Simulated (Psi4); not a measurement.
**SiHClF (SMILES F[SiH]Cl) at UPBE/6-311+G(d,p) (sweep point 8)**

Aim: the vertical doublet–quartet gap of SiHClF at UPBE/6-311+G** (sweep point 8), from 2 runs. 

The results are computed with Psi4 1.11.

4 further runs of the same task are left out: 4 set aside as unsound or not needed.

### 1 Starting point

The species is SiHClF (4 atoms), meant as a doublet with charge 0. As SMILES, `F[SiH]Cl`. The shape is that of a GFN2-xTB optimisation.

Bond lengths: F1–Si2 1.620 Å, Si2–Cl3 2.009 Å, Si2–H4 1.445 Å. Angles: F1–Si2–Cl3 105.9°, F1–Si2–H4 102.9°, Cl3–Si2–H4 115.7°.

### 2 The energy at UPBE/6-311+G(d,p) (sweep point 8)

Input file calc.dat:

```
memory 1600 mb

molecule {
  0 2
  F     -0.992950    -0.342310     1.062500
  Si    -0.204890    -0.223210    -0.347440
  Cl     1.732630    -0.546640     0.075470
  H     -0.534790     1.112160    -0.790530
  symmetry c1
}

set {
  basis                6-311+G**
  reference            uks
  puream               true
  scf_type             pk
  dft_radial_points    250
  dft_spherical_points 1202
  maxiter              150
}

energy('pbe')
```

Started as:

```sh
$ psi4 -n 1 calc.dat calc.out
```

calc.out:

```text
[...]
  Running in c1 symmetry.
[...]
  Nuclear repulsion =  141.879665378919924
[...]
  Multiplicity = 2
[...]
  Nalpha       = 21
  Nbeta        = 20
[...]
    Number of basis functions: 88
[...]
   @UKS iter   1:  -849.69944162042987   -1.16534e-01   6.52149e-03 DIIS/ADIIS
[...]
   @UKS iter   9:  -849.80176407510885   -1.60509e-08   8.30364e-07 DIIS
[...]
   @S^2 Observed:                7.513473253E-01
[...]
    Orbital Energies [Eh]
    ---------------------
    Alpha Occupied:
       1A   -100.712167     2A    -65.474621     3A    -24.259078
       4A     -9.206935     5A     -7.030845     6A     -7.024033
       7A     -7.023546     8A     -5.128386     9A     -3.540660
      10A     -3.540133    11A     -3.536592    12A     -1.102384
      13A     -0.789312    14A     -0.516269    15A     -0.424294
      16A     -0.416012    17A     -0.398297    18A     -0.353512
      19A     -0.327914    20A     -0.318431    21A     -0.209567
    Alpha Virtual:
      22A     -0.048188    23A     -0.029116    24A     -0.006886
      25A      0.023852    26A      0.038789    27A      0.047880
[...]
  @UKS Final Energy:  -849.80176407510885
   => Energetics <=
    Nuclear Repulsion Energy =            141.8796653789199240
    One-Electron Energy =               -1458.7486471135866850
    Two-Electron Energy =                 526.6699723972569700
    DFT Exchange-Correlation Energy =     -59.6027547376991578
    Empirical Dispersion Energy =           0.0000000000000000
    VV10 Nonlocal Energy =                  0.0000000000000000
    Total Energy =                       -849.8017640751088493
[...]
 Multipole Moments:
 ------------------------------------------------------------------------------------
     Multipole            Electronic (a.u.)      Nuclear  (a.u.)        Total (a.u.)
 ------------------------------------------------------------------------------------
 L = 1.  Multiply by 2.5417464519 to convert [e a0] to [Debye]
 Dipole X            :          0.7350864           -0.7707794           -0.0356930
 Dipole Y            :         -1.3430010            1.5277147            0.1847137
 Dipole Z            :          1.0936337           -1.6866096           -0.5929758
 Magnitude           :                                                    0.6221041
[...]
```

Run time: 29 s. Hardware: 1 thread of Intel Xeon 6975P-C (Granite Rapids), shared host; peak memory 0.95 GiB.

### 3 The quartet

Input file clfhsi.inp:

```
memory 1600 mb

molecule geom {
  0 4
  F     -0.992950    -0.342310     1.062500
  Si    -0.204890    -0.223210    -0.347440
  Cl     1.732630    -0.546640     0.075470
  H     -0.534790     1.112160    -0.790530
  symmetry c1
}

set {
  basis                6-311+G**
  reference            uks
  puream               true
  scf_type             pk
  dft_radial_points    250
  dft_spherical_points 1202
  maxiter              150
}

E, wfn = energy('pbe', return_wfn=True)
print_variables()
```

Started as:

```sh
$ psi4 clfhsi.inp clfhsi.out -n 1
```

clfhsi.out:

```text
[...]
  Running in c1 symmetry.
[...]
  Nuclear repulsion =  141.879665378919924
[...]
  Multiplicity = 4
[...]
  Nalpha       = 22
  Nbeta        = 19
[...]
    Number of basis functions: 88
[...]
   @UKS iter   1:  -849.31872671341944    2.64181e-01   7.40849e-03 DIIS/ADIIS
[...]
   @UKS iter  15:  -849.52441373473550   -2.81671e-09   8.28533e-07 DIIS
[...]
   @S^2 Observed:                3.752631854E+00
[...]
    Orbital Energies [Eh]
    ---------------------
    Alpha Occupied:
       1A   -100.789103     2A    -65.473993     3A    -24.284121
       4A     -9.282275     5A     -7.109762     6A     -7.101257
       7A     -7.096039     8A     -5.129109     9A     -3.541955
      10A     -3.540292    11A     -3.537781    12A     -1.125033
      13A     -0.857147    14A     -0.551822    15A     -0.461773
      16A     -0.454511    17A     -0.418710    18A     -0.399292
      19A     -0.391254    20A     -0.374334    21A     -0.219724
      22A     -0.072812
    Alpha Virtual:
      23A     -0.052547    24A     -0.022132    25A      0.010863
[...]
  @UKS Final Energy:  -849.52441373473550
   => Energetics <=
    Nuclear Repulsion Energy =            141.8796653789199240
    One-Electron Energy =               -1457.1312646778783346
    Two-Electron Energy =                 525.2597427607159943
    DFT Exchange-Correlation Energy =     -59.5325571964931157
    Empirical Dispersion Energy =           0.0000000000000000
    VV10 Nonlocal Energy =                  0.0000000000000000
    Total Energy =                       -849.5244137347355036
[...]
 Multipole Moments:
 ------------------------------------------------------------------------------------
     Multipole            Electronic (a.u.)      Nuclear  (a.u.)        Total (a.u.)
 ------------------------------------------------------------------------------------
 L = 1.  Multiply by 2.5417464519 to convert [e a0] to [Debye]
 Dipole X            :          1.7021919           -0.7707794            0.9314125
 Dipole Y            :         -1.3336336            1.5277147            0.1940811
 Dipole Z            :          1.7851187           -1.6866096            0.0985092
 Magnitude           :                                                    0.9565045
[...]
```

Wall time 61 s (1 thread of Intel Xeon 6975P-C (Granite Rapids), shared host); peak memory 0.96 GiB.

### 4 What came out

At UPBE/6-311+G** (sweep point 8):

| quantity | value |
| --- | --- |
| doublet: total energy | -849.80176 Eh |
| doublet: dipole moment | 1.58 D |
| doublet: HOMO energy (highest over α and β) | -5.70 eV |
| doublet: LUMO energy (lowest over α and β) | -3.97 eV |
| doublet: ⟨S²⟩ | 0.751 |
| quartet: total energy | -849.52441 Eh |
| quartet: dipole moment | 2.43 D |
| quartet: HOMO energy (highest over α and β) | -1.98 eV |
| quartet: ⟨S²⟩ | 3.753 |
| vertical energy of the quartet above the doublet | 7.547 eV |

What this shows: At this shape the quartet lies 7.55 eV (174 kcal/mol) above the doublet.
